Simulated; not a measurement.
# CClO+ (SMILES [O+]#CCl): levels of theory compared

Wanted: a comparison of 6 runs (B3LYP/STO-3G, UB3LYP/STO-3G, RPA@PBE/STO-3G, UMP2/STO-3G, BCCD(T)/STO-3G, UCCSD(T)/STO-3G) of CClO+. 

The calculation is run with an electronic-structure code.

4 further runs of the same task are left out: 4 that didn't finish.

### 1 The system as given

CClO+: 3 atoms, total charge +1, spin state singlet. As SMILES, `[O+]#CCl`. The Cl3–C2 distance was set to 2.293 Å, away from the relaxed value.

Bond lengths: O1–C2 1.122 Å. A long bond or contact: C2–Cl3 2.293 Å.

### 2 A single-point energy at B3LYP/STO-3G (run 1)

File run.yaml:

```yaml
crystal:
  periodic: [false, false, false]
  atoms:
    - {symbol: O, position_ang: [-1.090581, 1.651359, -0.412388]}
    - {symbol: C, position_ang: [-0.487791, 0.732949, -0.185078]}
    - {symbol: Cl, position_ang: [0.751910, -1.137410, 0.284450]}
basis:
  gaussian:
    orbitals: STO-3G
accuracy: high
total_charge: 1
hamiltonian:
  xc: {name: B3LYP}
```

On the command line:

```sh
$ dft run run.yaml --threads 1 --pin off --max-ram 2610MiB --events-out events.jsonl --progress --plain --runs-dir runs
```

What it wrote:

```text
Warning: RAYON_NUM_THREADS=1 ignored (pool sized by the plan → 1); use --threads N
Functional definition: B3LYP
  name "B3LYP"
  parameter a0 = 0.2
  parameter ax = 0.72
  parameter ac = 0.81
  exchange = (1 - a0 - ax)*slater_x + ax*b88_x + a0*exact_x
  correlation = (1 - ac)*vwn_rpa_c + ac*lyp_c
310 factors; integrals over basis functions are off by at most 3.2e-8 eV
mean field evaluation 1: about -15412.4375 eV, gradient 3.7e1 eV
mean field evaluation 2: about -15391.6228 eV, gradient 1.0e2 eV
mean field evaluation 4: about -15416.5156 eV, gradient 3.3e0 eV
mean field evaluation 8: about -15416.5394 eV, gradient 2.9e-2 eV
mean field evaluation 16: about -15416.5394 eV, gradient 1.2e-7 eV
mean field -15416.53938360 eV, -566.5473726416 hartree, gradient 1.1e-8 eV, S^2 0.000000; 0 other end points of the search recorded, 0 dependent functions left out
reference -15416.53940438 eV, -566.5473734054 hartree; 15, 15 occupied and 4, 4 virtual orbitals, 310 factors
Total energy: -15416.53940438 eV, -566.5473734054 hartree
```

It took 0.83 s on 1 thread of Arm Neoverse V1, shared host.

### 3 A single-point energy at UB3LYP/STO-3G (run 2)

File molecule.yaml:

```yaml
crystal:
  periodic: [false, false, false]
  atoms:
    - symbol: O
      position_ang: [-1.090581, 1.651359, -0.412388]
    - symbol: C
      position_ang: [-0.487791, 0.732949, -0.185078]
    - symbol: Cl
      position_ang: [0.751910, -1.137410, 0.284450]
basis:
  gaussian: {orbitals: STO-3G}
total_charge: 1
magnetization: {spin_polarized: true, initial_magnetization: 0}
hamiltonian: {xc: {name: B3LYP}}
accuracy: high
```

On the command line:

```sh
$ dft run molecule.yaml --threads 1 --pin off --max-ram 2610MiB --events-out events.jsonl --progress --plain --runs-dir runs
```

What it wrote, shortened:

```text
Warning: RAYON_NUM_THREADS=1 ignored (pool sized by the plan → 1); use --threads N
Functional definition: B3LYP
  name "B3LYP"
[...]
310 factors; integrals over basis functions are off by at most 3.2e-8 eV
[...]
mean field -15416.56961594 eV, -566.5484836595 hartree, gradient 9.3e-8 eV, S^2 0.248551; 4 other end points of the search recorded, 0 dependent functions left out
reference -15416.56963685 eV, -566.5484844280 hartree; 15, 15 occupied and 4, 4 virtual orbitals, 310 factors
Total energy: -15416.56963685 eV, -566.5484844280 hartree
```

It took 57 s on 1 thread of Arm Neoverse V1, shared host; peak memory 0.12 GiB.

Runs 3 to 5 aren't shown in full; the table further down has their settings and results.

### 4 The energy at UCCSD(T)/STO-3G (run 6)

File input.yaml:

```yaml
crystal:
  periodic: [false, false, false]
  atoms:
    - symbol: O
      position_ang: [-1.090581, 1.651359, -0.412388]
    - symbol: C
      position_ang: [-0.487791, 0.732949, -0.185078]
    - symbol: Cl
      position_ang: [0.751910, -1.137410, 0.284450]
basis:
  gaussian:
    orbitals: STO-3G
accuracy: high
correlation:
  method: ccsd_t
  frozen_orbitals: {C: 1, Cl: 5, O: 1}
total_charge: 1
scf:
  omitted_lower_state_checks: [cluster_reference, increment]
magnetization:
  spin_polarized: true
  initial_magnetization: 0
```

On the command line:

```sh
$ dft run input.yaml --threads 1 --pin off --max-ram 2610MiB --events-out events.jsonl --progress --plain --runs-dir runs
```

What it wrote:

```text
Warning: RAYON_NUM_THREADS=1 ignored (pool sized by the plan → 1); use --threads N
[... 24 lines left out ...]
7 core orbitals not correlated: weight in the atoms' cores, before any rotation towards them, 1.000 or more for the frozen orbitals, at most 0.000 for the correlated occupied ones
[... 42 lines left out ...]
Total energy: -15390.68558815 eV, -565.5972631832 hartree
Checks for a lower state left out: cluster_reference, increment
```

Wall time 2.2 s (1 thread of Arm Neoverse V1, shared host).

### 5 Overview of the runs

```csv
run,level,frozen core orbitals,energy (Eh),wall time
1,B3LYP/STO-3G,–,-566.547373,0.83 s
2,UB3LYP/STO-3G,–,-566.548484,57 s
3,RPA@PBE/STO-3G,7,-565.682211,1.2 s
4,UMP2/STO-3G,7,-565.552651,2 s
5,BCCD(T)/STO-3G,7,-565.599054,0.28 s
6,UCCSD(T)/STO-3G,7,-565.597263,2.2 s
```

### 6 What came out

| quantity | value |
| --- | --- |
| run 6: total energy | -565.59726 Eh |
| run 6: correlation energy (7 core orbitals frozen) | -186.5 mEh |
| run 6: (T) correction | -7.32 mEh |
| run 6: ⟨S²⟩ of the reference determinant | 0.650 |
| run 6: T1 diagnostic | 0.098 |

In runs 3, 5 the log says that unrestricted orbitals would lower the reference, so the values rest on an unstable closed-shell determinant (other closed-shell runs at this shape may share the fault). In runs 1, 2, 3, 4, 5, 6 the basis is minimal, so the values are rough. Spin contamination of the reference: run 4 ⟨S²⟩ = 0.65, run 6 ⟨S²⟩ = 0.65, run 2 ⟨S²⟩ = 0.25. Where it is this large, the reference is a mixture of spin states, and values that rest on it are in doubt. All runs together took 64 s, the longest 57 s.
